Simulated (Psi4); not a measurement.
# BP86/cc-pVTZ (sweep point 3) run of AlH2Cl (SMILES [H][Al]([H])[Cl]), part 2 of 2

Psi4 1.11. The steps go on from the part before.

### 3 The doublet cation at the same level

calc.in

```
memory 1.6 GB

molecule {
  1 2
  Al     0.049780     0.082930    -0.002200
  H      1.587020     0.109500     0.013310
  H     -0.651090     1.451440    -0.019500
  Cl    -0.985710    -1.643880     0.008400
  symmetry c1
}

set {
  reference            uks
  puream               true
  scf_type             pk
  dft_radial_points    99
  dft_spherical_points 590
  maxiter              150
}

e, wfn = energy("bp86/cc-pVTZ", return_wfn=True)
```

Started as:

```bash
$ psi4 -n 1 calc.in calc.out
```

calc.out:

```text
Psi4 1.11 release

   => Loading Basis Set <=

    Name: CC-PVTZ
    Role: ORBITAL
    Keyword: BASIS

         ---------------------------------------------------------
                                   SCF
                              UKS Reference
                        1 Threads,   1525 MiB Core
         ---------------------------------------------------------

  ==> Geometry <==

    Molecular point group: c1
    Full point group: C1

    Geometry (in Angstrom), charge = 1, multiplicity = 2:

       Center              X                  Y                   Z               Mass
    ------------   -----------------  -----------------  -----------------  -----------------
         AL           0.552902476622     0.922029357717    -0.005766588400    26.981538530000
         H            2.090142476622     0.948599357717     0.009743411600     1.007825032230
         H           -0.147967523378     2.290539357717    -0.023066588400     1.007825032230
         CL          -0.482587523378    -0.804780642283     0.004833411600    34.968852682000

  Running in c1 symmetry.

  Rotational constants: A =      4.91164  B =      0.24372  C =      0.23220 [cm^-1]
  Rotational constants: A = 147247.39957  B =   7306.51936  C =   6961.10830 [MHz]
  Nuclear repulsion =   73.011449274731433

  Charge       = 1
  Multiplicity = 2
  Electrons    = 31
  Nalpha       = 16
  Nbeta        = 15

  ==> Algorithm <==

  SCF Algorithm Type is PK.
  DIIS enabled.
  MOM disabled.
  Fractional occupation disabled.
  Guess Type is SAD.
  Energy threshold   = 1.00e-06
  Density threshold  = 1.00e-06
  Integral threshold = 1.00e-12

  ==> Primary Basis <==

  Basis Set: CC-PVTZ
    Blend: CC-PVTZ
    Number of shells: 36
    Number of basis functions: 96
    Number of Cartesian functions: 108
    Spherical Harmonics?: true
    Max angular momentum: 3

  ==> DFT Potential <==

   => LibXC <=

    Version 7.1.2

   => Composite Functional: BP86 <=

    BP86 GGA Exchange-Correlation Functional

    Deriv               =              1
    GGA                 =           TRUE
    Meta                =          FALSE

    Exchange Hybrid     =          FALSE
    MP2 Hybrid          =          FALSE

   => Exchange Functionals <=

    1.0000     XC_GGA_X_B88

   => Correlation Functionals <=

    1.0000     XC_GGA_C_P86

   => LibXC Density Thresholds  <==

    XC_GGA_C_P86:  1.00E-15
    XC_GGA_X_B88:  1.00E-15

   => Molecular Quadrature <=

    Radial Scheme          =       TREUTLER
    Pruning Scheme         =           NONE
    Nuclear Scheme         =       TREUTLER

    Blocking Scheme        =         OCTREE
    BS radius alpha        =              1
    Pruning alpha          =              1
    Radial Points          =             99
    Spherical Points       =            590
    Total Points           =         222917
    Total Blocks           =           1689
    Max Points             =            256
    Max Functions          =             96
    Weights Tolerance      =       1.00E-15

  ==> Integral Setup <==

  Using in-core PK algorithm.
   Calculation information:
      Number of atoms:                   4
      Number of AO shells:              36
      Number of primitives:            136
      Number of atomic orbitals:       108
      Number of basis functions:        96

      Integral cutoff                 1.00e-12
      Number of threads:                 1

  Performing in-core PK
  Using 21682992 doubles for integral storage.
  We computed 220546 shell quartets total.
  Whereas there are 222111 unique shell quartets.

  ==> DiskJK: Disk-Based J/K Matrices <==

    J tasked:                  Yes
    K tasked:                   No
    wK tasked:                  No
    Memory [MiB]:              648
    Schwarz Cutoff:          1E-12

  Cached 50.0% of DFT collocation blocks in 0.266 [GiB].

  Minimum eigenvalue in the overlap matrix is 2.9801526203E-03.
  Reciprocal condition number of the overlap matrix is 6.4273673918E-04.
    Using symmetric orthogonalization.

  ==> Pre-Iterations <==

  SCF Guess: Superposition of Atomic Densities via on-the-fly atomic UHF (no occupation information).

   -------------------------
    Irrep   Nso     Nmo
   -------------------------
     A         96      96
   -------------------------
    Total      96      96
   -------------------------

  ==> Iterations <==

                        Total Energy        Delta E     RMS |[F,P]|

   @UKS iter SAD:  -703.69918641816048   -7.03699e+02   0.00000e+00
   @UKS iter   1:  -703.49252688511399    2.06660e-01   3.15839e-03 ADIIS/DIIS
   @UKS iter   2:  -703.37910100296381    1.13426e-01   4.91119e-03 ADIIS/DIIS
   @UKS iter   3:  -703.57182711053281   -1.92726e-01   9.75592e-04 ADIIS/DIIS
   @UKS iter   4:  -703.57641656034571   -4.58945e-03   1.77845e-04 ADIIS/DIIS
   @UKS iter   5:  -703.57519790935521    1.21865e-03   4.00838e-04 ADIIS/DIIS
   @UKS iter   6:  -703.57654868529380   -1.35078e-03   1.13206e-04 ADIIS/DIIS
   @UKS iter   7:  -703.57666868142599   -1.19996e-04   1.04250e-05 DIIS
   @UKS iter   8:  -703.57666930231312   -6.20887e-07   3.46996e-06 DIIS
   @UKS iter   9:  -703.57666938277896   -8.04658e-08   1.74443e-06 DIIS
   @UKS iter  10:  -703.57666940728654   -2.45076e-08   5.74620e-07 DIIS
  Energy and wave function converged.

  ==> Post-Iterations <==

   Electrons on quadrature grid:
      Nalpha   =   15.9999999182 ; deviation = -8.183e-08
      Nbeta    =   14.9999998939 ; deviation = -1.061e-07
      Ntotal   =   30.9999998120 ; deviation = -1.880e-07

   @Spin Contamination Metric:   5.232683454E-03
   @S^2 Expected:                7.500000000E-01
   @S^2 Observed:                7.552326835E-01
   @S   Expected:                5.000000000E-01
   @S   Observed:                5.000000000E-01

    Orbital Energies [Eh]
    ---------------------

    Alpha Occupied:

       1A   -101.023317     2A    -55.733013     3A     -9.456681
       4A     -7.278668     5A     -7.274871     6A     -7.271540
       7A     -4.234717     8A     -2.841401     9A     -2.835351
      10A     -2.834623    11A     -1.013495    12A     -0.671559
      13A     -0.591645    14A     -0.587129    15A     -0.554117
      16A     -0.550326

    Alpha Virtual:

      17A     -0.310257    18A     -0.251431    19A     -0.198266
      20A     -0.169460    21A     -0.115649    22A     -0.114156
      23A     -0.078429    24A     -0.072503    25A     -0.060177
      26A     -0.019529    27A     -0.012503    28A      0.013017
      29A      0.031667    30A      0.126130    31A      0.136266
      32A      0.139851    33A      0.158391    34A      0.182822
      35A      0.220408    36A      0.236156    37A      0.238050
      38A      0.279430    39A      0.292855    40A      0.372835
      41A      0.384911    42A      0.443703    43A      0.459647
      44A      0.479580    45A      0.482601    46A      0.509187
      47A      0.574407    48A      0.626417    49A      0.629686
      50A      0.710545    51A      0.735235    52A      0.753085
      53A      0.788067    54A      0.814899    55A      0.847805
      56A      1.081985    57A      1.088027    58A      1.220270
      59A      1.587552    60A      1.592830    61A      1.610796
      62A      1.620923    63A      1.663393    64A      1.677282
      65A      1.681802    66A      1.697214    67A      1.743272
      68A      1.754625    69A      1.801680    70A      1.827025
      71A      1.930683    72A      1.936208    73A      1.970336
      74A      2.127801    75A      2.200010    76A      2.201358
      77A      2.434643    78A      2.538205    79A      2.793432
      80A      2.852252    81A      2.925166    82A      2.973235
      83A      3.036169    84A      3.084352    85A      3.087343
      86A      3.173040    87A      3.219027    88A      3.352884
      89A      3.361694    90A      3.538501    91A      3.578736
      92A      3.637520    93A      3.849404    94A      4.117660
      95A      4.152066    96A      4.593474

    Beta Occupied:

       1A   -101.021297     2A    -55.732667     3A     -9.454682
       4A     -7.273713     5A     -7.272862     6A     -7.270281
       7A     -4.234489     8A     -2.841520     9A     -2.834782
      10A     -2.833976    11A     -1.002068    12A     -0.653609
      13A     -0.574090    14A     -0.557746    15A     -0.549820

    Beta Virtual:

      16A     -0.512740    17A     -0.309359    18A     -0.242988
      19A     -0.189025    20A     -0.159463    21A     -0.110679
      22A     -0.106624    23A     -0.077315    24A     -0.066581
      25A     -0.055877    26A     -0.019814    27A     -0.011038
      28A      0.023275    29A      0.045662    30A      0.127843
      31A      0.148122    32A      0.156082    33A      0.162976
      34A      0.194686    35A      0.237511    36A      0.253179
      37A      0.255653    38A      0.283339    39A      0.294049
      40A      0.389936    41A      0.395587    42A      0.452759
      43A      0.456507    44A      0.482160    45A      0.488621
      46A      0.512934    47A      0.586004    48A      0.636167
      49A      0.647270    50A      0.716894    51A      0.733371
      52A      0.773285    53A      0.806402    54A      0.826885
      55A      0.868198    56A      1.101022    57A      1.109958
      58A      1.247542    59A      1.602983    60A      1.609126
      61A      1.610468    62A      1.634974    63A      1.673592
      64A      1.678030    65A      1.697784    66A      1.702343
      67A      1.762855    68A      1.774139    69A      1.806554
      70A      1.839748    71A      1.934245    72A      1.955063
      73A      1.993221    74A      2.129115    75A      2.204571
      76A      2.222545    77A      2.476990    78A      2.571362
      79A      2.816682    80A      2.903015    81A      2.974640
      82A      3.022693    83A      3.086700    84A      3.132967
      85A      3.138719    86A      3.202495    87A      3.271150
      88A      3.406011    89A      3.411859    90A      3.596113
      91A      3.635510    92A      3.693280    93A      3.899254
      94A      4.168202    95A      4.201871    96A      4.600885

    Final Occupation by Irrep:
              A
    DOCC [    15 ]
    SOCC [     1 ]
    NA   [    16 ]
    NB   [    15 ]

  @UKS Final Energy:  -703.57666940728654

   => Energetics <=

    Nuclear Repulsion Energy =             73.0114492747314330
    One-Electron Energy =               -1110.6477577415716951
    Two-Electron Energy =                 381.4739943399229674
    DFT Exchange-Correlation Energy =     -47.4143552803691009
    Empirical Dispersion Energy =           0.0000000000000000
    VV10 Nonlocal Energy =                  0.0000000000000000
    Total Energy =                       -703.5766694072865448

  UHF NO Occupations:
  HONO-2 :   14  A 1.9993523
  HONO-1 :   15  A 1.9981901
  HONO-0 :   16  A 1.0000000
  LUNO+0 :   17  A 0.0018099
  LUNO+1 :   18  A 0.0006477
  LUNO+2 :   19  A 0.0000964
  LUNO+3 :   20  A 0.0000437

Computation Completed

Properties will be evaluated at   0.000000,   0.000000,   0.000000 [a0]

Properties computed using the SCF density matrix

 Multipole Moments:

 ------------------------------------------------------------------------------------
     Multipole            Electronic (a.u.)      Nuclear  (a.u.)        Total (a.u.)
 ------------------------------------------------------------------------------------

 L = 1.  Multiply by 2.5417464519 to convert [e a0] to [Debye]
 Dipole X            :         -0.8947507            1.7497338            0.8549831
 Dipole Y            :         -1.4921948            2.9182085            1.4260137
 Dipole Z            :          0.0011942           -0.0115667           -0.0103725
 Magnitude           :                                                    1.6627143

 ------------------------------------------------------------------------------------

	total time  =         14 seconds =       0.23 minutes

    Psi4 run time: 0:00:14.64
```

It took 16 s on 1 thread of Intel Xeon Platinum 8559C (Emerald Rapids), shared host; peak memory 0.85 GiB.

### 4 Results

What follows sums up all 2 parts.

At BP86/cc-pVTZ (sweep point 3):

| quantity | value |
| --- | --- |
| singlet AlH2Cl: total energy | -703.96682 Eh |
| singlet AlH2Cl: dipole moment | 0.50 D |
| singlet AlH2Cl: HOMO energy | -7.29 eV |
| singlet AlH2Cl: LUMO energy | -2.31 eV |
| singlet AlH2Cl: HOMO–LUMO gap | 4.97 eV |
| doublet cation: total energy | -703.57667 Eh |
| doublet cation: HOMO energy (highest over α and β) | -14.96 eV |
| doublet cation: LUMO energy (lowest over α and β) | -13.95 eV |
| doublet cation: ⟨S²⟩ | 0.755 |
| vertical ionisation energy (to the doublet cation) | 10.617 eV |

**Reading.** The vertical ionisation energy comes to 10.62 eV (245 kcal/mol). The negative HOMO energy of the first species, 7.29 eV, lies 3.33 eV below that difference.
